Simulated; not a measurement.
# AlFH3N: composite energy at a relaxed geometry in Python

A script is to give a composite energy at a relaxed geometry; the system is AlFH3N.

Computed with an electronic-structure code, driven from Python. The levels of theory stand in the script.

**1. The structure**

Bond lengths: N1–Al2 1.857 Å, Al2–F3 1.785 Å, N1–H4 1.095 Å, N1–H5 1.049 Å, Al2–H6 1.612 Å. Angles: N1–Al2–F3 118.0°, N1–Al2–H6 120.8°, F3–Al2–H6 121.2°, Al2–N1–H4 105.0°, Al2–N1–H5 111.2°, H4–N1–H5 103.1°.

No structure file is read: the coordinates are typed or built in the script.

**2. Script**

File run_composite.py:

```python
"""A composite energy for AlFH3N: DFT geometry, MP2 basis limit, coupled-cluster correction."""

import itertools

import dft
from ase.data import atomic_numbers, covalent_radii
import numpy as np

BASIS = "def2-SVP"
XC = "B3LYP"


def main() -> None:
    geometry_ang = [
        ("N", [-0.9141, 0.0584, -0.6231]),
        ("Al", [0.4602, -0.2281, 0.5923]),
        ("F", [1.0814, -1.8912, 0.7784]),
        ("H", [-1.0656, 1.1432, -0.6279]),
        ("H", [-0.6014, -0.1421, -1.6039]),
        ("H", [1.0815, 0.9958, 1.438]),
    ]
    system = dft.Crystal.molecule()
    for symbol, xyz in geometry_ang:
        system = system.atom(symbol, xyz)

    base = system.calculation().basis(gaussian=BASIS).functional(XC)
    symbols = [site.symbol for site in system.cartesian_sites]
    start = np.array([site.position_ang for site in system.cartesian_sites], dtype=float)
    report = base.relax(force_tolerance=0.01).run(threads=1).report
    end = np.array(report["positions_ang"])
    # pairs closer than 1.2 times the sum of covalent radii, before or after
    radius = [covalent_radii[atomic_numbers[s]] for s in symbols]
    span = lambda where, i, j: np.linalg.norm(where[i] - where[j])
    bonded = [(i, j) for i, j in itertools.combinations(range(len(symbols)), 2) if min(span(start, i, j), span(end, i, j)) < 1.2 * (radius[i] + radius[j])]
    print("pair        before    after (A)")
    for i, j in bonded:
        print(f"{symbols[i]}{i}-{symbols[j]}{j}".ljust(10), f"{span(start, i, j):8.4f} {span(end, i, j):8.4f}")

    minimum = dft.Crystal.molecule()
    for symbol, place in zip(symbols, end):
        minimum = minimum.atom(symbol, place.tolist())
    at_minimum = minimum.calculation()
    # MP2 extrapolated to the basis limit, plus the small-basis difference CCSD(T) - MP2
    level = lambda method, basis: at_minimum.basis(gaussian=basis).correlation(method).run(threads=1).report
    small, large, cluster = level("mp2", "cc-pVDZ"), level("mp2", "cc-pVTZ"), level("ccsd_t", "cc-pVDZ")
    corr = lambda each: (each["free_energy_ev"] - each["reference_energy_ev"]) / 27.211386246
    mp2_limit = (27 * corr(large) - 8 * corr(small)) / 19
    pieces = {"HF / cc-pVTZ": large["reference_energy_ev"] / 27.211386246, "MP2 correlation, DZ-TZ limit": mp2_limit, "CCSD(T) - MP2 / cc-pVDZ": corr(cluster) - corr(small)}
    for name, value in pieces.items():
        print(f"{name:32s} {value:14.6f} Ha")
    print(f"{'sum':32s} {sum(pieces.values()):14.6f} Ha")
    print("T1 diagnostic", round(cluster["correlation"]["coupled_cluster"]["t1_diagnostic"], 4))


if __name__ == "__main__":
    main()
```

**3. The input behind the calls**

The package turns the script's settings into the engine's input (first run):

```yaml
crystal:
  periodic: [false, false, false]
  atoms:
    - { symbol: "N", position_ang: [-0.9141, 0.0584, -0.6231] }
    - { symbol: Al, position_ang: [0.4602, -0.2281, 0.5923] }
    - { symbol: F, position_ang: [1.0814, -1.8912, 0.7784] }
    - { symbol: H, position_ang: [-1.0656, 1.1432, -0.6279] }
    - { symbol: H, position_ang: [-0.6014, -0.1421, -1.6039] }
    - { symbol: H, position_ang: [1.0815, 0.9958, 1.438] }
basis:
  gaussian:
    orbitals: def2-SVP
hamiltonian:
  xc: b3lyp
relax:
  f_tol: 0.01
```

**4. Running it**

Run with:

```console
$ python run_composite.py
```

What it wrote:

```text
pair        before    after (A)
N0-Al1       1.8569   1.7647
N0-H3        1.0953   1.0157
N0-H4        1.0488   1.0158
Al1-F2       1.7851   1.6694
Al1-H5       1.6122   1.5695
HF / cc-pVTZ                        -397.738907 Ha
MP2 correlation, DZ-TZ limit          -0.604962 Ha
CCSD(T) - MP2 / cc-pVDZ               -0.029293 Ha
sum                                 -398.373162 Ha
T1 diagnostic 0.0137
```

It took 28 s on 1 thread of Arm Neoverse N1, shared host; peak memory 0.27 GiB.

**5. How the relaxation of run 0 went**

Relaxation path:

```
step  energy from step 1 (eV)  largest force component (eV/Å)
   1                   0.0000                          2.5267
   2                  -0.3272                          1.4709
   3                  -0.5988                          0.4289
   4                  -0.6340                          0.3728
   5                  -0.6494                          0.1118
   6                  -0.6499                          0.0460
   7                  -0.6500                          0.0090
```

Step 1 is the start.

Before: Bond lengths: N1–Al2 1.857 Å, Al2–F3 1.785 Å, N1–H4 1.095 Å, N1–H5 1.049 Å, Al2–H6 1.612 Å. Angles: N1–Al2–F3 118.0°, N1–Al2–H6 120.8°, F3–Al2–H6 121.2°, Al2–N1–H4 105.0°, Al2–N1–H5 111.2°, H4–N1–H5 103.1°.

After: Bond lengths: N1–Al2 1.765 Å, Al2–F3 1.669 Å, N1–H4 1.016 Å, N1–H5 1.016 Å, Al2–H6 1.570 Å. Angles: N1–Al2–F3 117.8°, N1–Al2–H6 122.7°, F3–Al2–H6 119.5°, Al2–N1–H4 124.6°, Al2–N1–H5 125.4°, H4–N1–H5 110.0°.

Run 0 is this relaxation; the runs after it count from 1.

**6. The engine's runs**

The 3 runs, in the order started:

```tsv
run	basis	method	energy (eV)	iterations in all	CPU time (s)
1	cc-pVDZ	mp2	-10832.5659	12	0.68
2	cc-pVTZ	mp2	-10838.0570	11	2.7
3	cc-pVDZ	ccsd_t	-10833.3630	18	2.3
```

**7. Outcome**

```
        quantity           value
   T1 diagnostic          0.0137
composite energy  -398.373162 Ha
   runs compared               3
```

All 3 runs converged (11 to 18 cycles). A T1 diagnostic under about 0.02 supports a single-reference treatment, as here. Run 0: After 6 moves the largest shift is 0.457 Å, of atom 5 (H). Notes:
- The sum leaves out core correlation, relativity, the Hartree-Fock basis error and zero-point energy; a DZ-TZ extrapolation is rough.
- b3lyp holds the VWN-RPA fit, as in Gaussian; the form of ORCA and Turbomole is b3lyp5.
- Inner cores stay frozen, so this is valence correlation.
- For Al to Cl the sets with a tight d function, cc-pV(X+d)Z, are usual.
- An extrapolation from small basis sets is rough.
